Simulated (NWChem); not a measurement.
# C2H3S (SMILES C=[C]S) at UB3PW91/jorge-DZP-DKH (ZORA, density fitting with weigend coulomb fitting)

What is the vertical electron affinity of C2H3S at UB3PW91/jorge-DZP-DKH (ZORA, density fitting with weigend coulomb fitting)? 

The calculation is run with NWChem 7.3.0.

1 further run of the same task is left out (set aside as unsound or not needed).

## (1) The system as given

C2H3S: 6 atoms, total charge 0, spin state doublet. SMILES: `C=[C]S`. Geometry: relaxed at GFN2-xTB.

Bond lengths: C1–C2 1.301 Å, C2–S3 1.692 Å, C1–H4 1.080 Å, C1–H5 1.088 Å, S3–H6 1.342 Å. Angles: C1–C2–S3 137.6°, C2–C1–H4 120.5°, C2–C1–H5 124.4°, C2–S3–H6 95.6°, H4–C1–H5 115.0°.

## (2) Energy and one-electron properties at UB3PW91/jorge-DZP-DKH (ZORA, density fitting with weigend coulomb fitting)

nw.nw

```
start nw
title "C2H3S properties"
memory total 2200 mb

geometry units angstroms noautoz
  C       -0.357980       0.138860      -0.976080
  C       -0.265150      -0.162780       0.286270
  S        0.936320      -0.665150       1.366470
  H       -1.323590       0.290760      -1.434170
  H        0.493710       0.303210      -1.632720
  H        0.516690       0.095090       2.390240
end

basis spherical bse
  * library jorge-DZP-DKH
end

basis "cd basis" spherical
  * library "weigend coulomb fitting"
end

relativistic
  zora on
end

dft
  xc b3pw91
  mult 2
  grid xfine
  convergence energy 1e-05
  direct
  iterations 100
  mulliken
end

property
  electrondensity
  esp
  mulliken
  octupole
end

task dft property
```

Run with:

```bash
$ nwchem nw.nw > nw.out
```

Output:

```text
[...]
          Wavefunction type:  spin polarized.
          No. of atoms     :     6
          No. of electrons :    31
[...]
          Charge           :     0
          Spin multiplicity:     2
[...]
          AO basis - number of functions:    69
[...]
              XC Information
              --------------
                       B3PW91 Method XC Functional
                     Hartree-Fock (Exact) Exchange  0.200
                        Slater Exchange Functional  0.800 local
                    Becke 1988 Exchange Functional  0.720 non-local
                Perdew 1991 Correlation Functional  0.810 non-local
            Perdew 1991 LDA Correlation Functional  1.000 local
[...]
 d= 0,ls=0.0,diis     1   -477.5942455797 -5.63D+02  6.15D-03  2.15D+01    14.8
[...]
 d= 0,ls=0.0,diis    12   -477.6685762987 -6.90D-08  2.60D-06  4.21D-09    46.3
[...]
         Total DFT energy =     -477.668576298666
      One electron energy =     -825.992886933973
           Coulomb energy =      300.116069208306
    Exchange-Corr. energy =      -37.635213054614
 Nuclear repulsion energy =       85.843454481614
       Scaling correction =        0.620153880283
[...]
      Total Density - Mulliken Population Analysis
     ---------------------------------------------
    Atom       Charge   Shell Charges
 -----------   ------   -------------------------------------------------------
    1 C    6     6.04   0.93  1.05  0.69  0.41  2.48  0.44  0.04
    2 C    6     6.25   0.93  1.05  0.73  0.61  2.30  0.58  0.06
    3 S   16    15.97   0.32  0.76  0.74  0.17  1.99  1.13  0.67  5.69  0.65  2.26  1.48  0.11
    4 H    1     0.93   0.75  0.15  0.03
    5 H    1     0.94   0.74  0.17  0.03
    6 H    1     0.88   0.72  0.13  0.03
[...]
      <S2> =      0.7582 (Exact =     0.7500)
[...]
```

Run time: 47 s. Hardware: 1 thread of Intel Xeon Platinum 8488C (Sapphire Rapids), shared host; peak memory 0.14 GiB.

Atomic charges (e):

| atom | Mulliken | Löwdin |
| --- | --- | --- |
| C1 | -0.036 | -0.150 |
| C2 | -0.250 | -0.220 |
| S3 | +0.028 | +0.210 |
| H4 | +0.074 | +0.060 |
| H5 | +0.063 | +0.050 |
| H6 | +0.120 | +0.050 |

## (3) The singlet anion

geom.nw

```
start geom
title "C2H3S B3PW91"
memory stack 880 mb heap 220 mb global 1100 mb
charge -1
geometry units angstrom noautosym nocenter noautoz
  C     -0.357980     0.138860    -0.976080
  C     -0.265150    -0.162780     0.286270
  S      0.936320    -0.665150     1.366470
  H     -1.323590     0.290760    -1.434170
  H      0.493710     0.303210    -1.632720
  H      0.516690     0.095090     2.390240
end
basis spherical bse
  C library jorge-DZP-DKH
  S library jorge-DZP-DKH
  H library jorge-DZP-DKH
end
basis "cd basis" spherical
  C library "weigend coulomb fitting"
  S library "weigend coulomb fitting"
  H library "weigend coulomb fitting"
end
relativistic
  zora on
end
dft
  xc b3pw91
  grid xfine
  convergence energy 1e-05
  direct
  maxiter 150
  mulliken
end
property
  electrondensity
  esp
  mulliken
  octupole
end
task dft property
```

Run with:

```bash
$ nwchem geom.nw > geom.out
```

Output:

```text
[...]
          Wavefunction type:  closed shell.
          No. of atoms     :     6
          No. of electrons :    32
[...]
          Charge           :    -1
          Spin multiplicity:     1
[...]
          AO basis - number of functions:    69
[...]
              XC Information
              --------------
                       B3PW91 Method XC Functional
                     Hartree-Fock (Exact) Exchange  0.200
                        Slater Exchange Functional  0.800 local
                    Becke 1988 Exchange Functional  0.720 non-local
                Perdew 1991 Correlation Functional  0.810 non-local
            Perdew 1991 LDA Correlation Functional  1.000 local
[...]
 d= 0,ls=0.0,diis     1   -477.4436110744 -5.63D+02  3.55D-02  9.15D+01     9.2
[...]
 d= 0,ls=0.0,diis    11   -477.6666839707 -1.46D-08  4.76D-06  4.66D-08    27.3
[...]
         Total DFT energy =     -477.666683970713
      One electron energy =     -833.663404298811
           Coulomb energy =      308.067524753123
    Exchange-Corr. energy =      -37.914258906640
 Nuclear repulsion energy =       85.843454481614
       Scaling correction =        0.617030766488
[...]
      Total Density - Mulliken Population Analysis
     ---------------------------------------------
    Atom       Charge   Shell Charges
 -----------   ------   -------------------------------------------------------
    1 C    6     6.17   0.93  1.05  0.68  0.39  2.48  0.60  0.05
    2 C    6     6.47   0.93  1.05  0.71  0.59  2.35  0.79  0.05
    3 S   16    16.20   0.32  0.76  0.74  0.17  1.99  1.09  0.66  5.69  0.67  2.21  1.77  0.13
    4 H    1     1.04   0.77  0.24  0.03
    5 H    1     1.16   0.76  0.37  0.03
    6 H    1     0.96   0.74  0.19  0.03
[...]
```

Run time: 28 s. Hardware: 1 thread of Intel Xeon Platinum 8488C (Sapphire Rapids), shared host; peak memory 0.14 GiB.

Atomic charges (e):

| atom | Mulliken | Löwdin |
| --- | --- | --- |
| C1 | -0.172 | -0.320 |
| C2 | -0.468 | -0.580 |
| S3 | -0.201 | -0.020 |
| H4 | -0.042 | +0.000 |
| H5 | -0.160 | -0.080 |
| H6 | +0.042 | -0.010 |

## (4) Results

At UB3PW91/jorge-DZP-DKH (ZORA, density fitting with weigend coulomb fitting):

| quantity | value |
| --- | --- |
| doublet C2H3S: total energy | -477.66858 Eh |
| doublet C2H3S: dipole moment | 0.69 D |
| doublet C2H3S: HOMO energy (highest over α and β) | -5.79 eV |
| doublet C2H3S: LUMO energy (lowest over α and β) | -2.19 eV |
| doublet C2H3S: ⟨S²⟩ | 0.758 |
| singlet anion: total energy | -477.66668 Eh |
| singlet anion: HOMO energy | 2.37 eV |
| singlet anion: LUMO energy | 5.79 eV |
| singlet anion: HOMO–LUMO gap (to an unbound level, set by the basis) | 3.42 eV |
| vertical electron affinity (to the singlet anion) | -0.051 eV |

In words: The anion lies 0.05 eV (1.2 kcal/mol) above the neutral: the electron isn't bound at this level, and such a value depends on the basis. Without diffuse functions anions come out too high. The HOMO (singlet anion) lies at positive energy, 2.37 eV; only total energies tell whether the electron is bound.
